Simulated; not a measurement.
in.yaml

```yaml
crystal:
  periodic: [false, false, false]
  atoms:
    - {symbol: Si, position_ang: [-1.869931, 0.028327, 0.000001]}
    - {symbol: H, position_ang: [-2.364803, 1.428035, 0.000001]}
    - {symbol: H, position_ang: [-2.364802, -0.671527, 1.212184]}
    - {symbol: H, position_ang: [-2.364803, -0.671527, -1.212182]}
    - {symbol: H, position_ang: [0.364069, 0.028327, 0.000000]}
    - {symbol: Si, position_ang: [1.929069, 0.028327, -0.000001]}
    - {symbol: H, position_ang: [2.541250, -0.845957, 1.090012]}
    - {symbol: H, position_ang: [2.541249, -0.845957, -1.090013]}
basis:
  gaussian: {orbitals: cc-pVDZ}
magnetization: {spin_polarized: false}
correlation: {method: ccsdt_q, electrons: outside_noble_gas}
```

```sh
$ dft run in.yaml --threads 1 --pin off --events-out ev --progress --plain --max-ram 2393MiB
```

Log:

```
1271 factors; integrals over basis functions are off by at most 2.1e-7 eV
mean field evaluation 1: about -15813.6827 eV, gradient 1.3e1 eV
mean field evaluation 2: about -15813.6850 eV, gradient 1.3e1 eV
mean field evaluation 4: about -15814.6674 eV, gradient 1.9e0 eV
mean field evaluation 8: about -15814.6881 eV, gradient 1.0e-3 eV
mean field evaluation 16: about -15814.6871 eV, gradient 2.8e-1 eV
mean field -15814.68807200 eV, -581.1790670653 hartree, gradient 1.4e-6 eV, S^2 0.000000; 0 other end points of the search recorded, 0 dependent functions left out; unrestricted orbitals would lower it
mean field evaluation 32: about -15815.0721 eV, gradient 7.0e0 eV
unrestricted determinant -15815.97154278 eV, -581.2262337465 hartree, S^2 0.9370
10 core orbitals not correlated: weight in the atoms' cores, before any rotation towards them, 1.000 or more for the frozen orbitals, at most 0.000 for the correlated occupied ones
reference -15814.68807200 eV, -581.1790670653 hartree; 7, 7 occupied and 49, 49 virtual orbitals, 1271 factors
second order -6.34397990 eV of doubles, -0.00000000 eV of singles
cycle   1  -7.39958918 eV  change    -1.1e0 eV  update   1.3e-1
cycle   2  -7.93627432 eV  change   -5.4e-1 eV  update   8.0e-2
cycle   3  -8.40303503 eV  change   -4.7e-1 eV  update   5.8e-2
cycle   4  -8.38585435 eV  change    1.7e-2 eV  update   2.9e-2
cycle   5  -8.43804818 eV  change   -5.2e-2 eV  update   1.9e-2
cycle   6  -8.44406384 eV  change   -6.0e-3 eV  update   7.1e-3
cycle   7  -8.44352319 eV  change    5.4e-4 eV  update   3.5e-3
cycle   8  -8.44739859 eV  change   -3.9e-3 eV  update   1.6e-3
cycle   9  -8.44694803 eV  change    4.5e-4 eV  update   6.2e-4
cycle  10  -8.44615907 eV  change    7.9e-4 eV  update   3.0e-4
cycle  11  -8.44649709 eV  change   -3.4e-4 eV  update   1.5e-4
cycle  12  -8.44634559 eV  change    1.5e-4 eV  update   5.5e-5
cycle  13  -8.44637472 eV  change   -2.9e-5 eV  update   2.8e-5
cycle  14  -8.44636634 eV  change    8.4e-6 eV  update   1.3e-5
cycle  15  -8.44636520 eV  change    1.1e-6 eV  update   4.9e-6
cycle  16  -8.44636046 eV  change    4.7e-6 eV  update   2.4e-6
cycle  17  -8.44635863 eV  change    1.8e-6 eV  update   8.2e-7
cycle  18  -8.44635763 eV  change    1.0e-6 eV  update   4.7e-7
perturbative correction -0.03501457 eV, -0.0012867616 hartree
Total energy: -15823.16944420 eV, -581.4907517447 hartree
```

Ran on 1 thread of Arm Neoverse V1, shared host: 53 s wall, 0.6 GiB peak host memory.
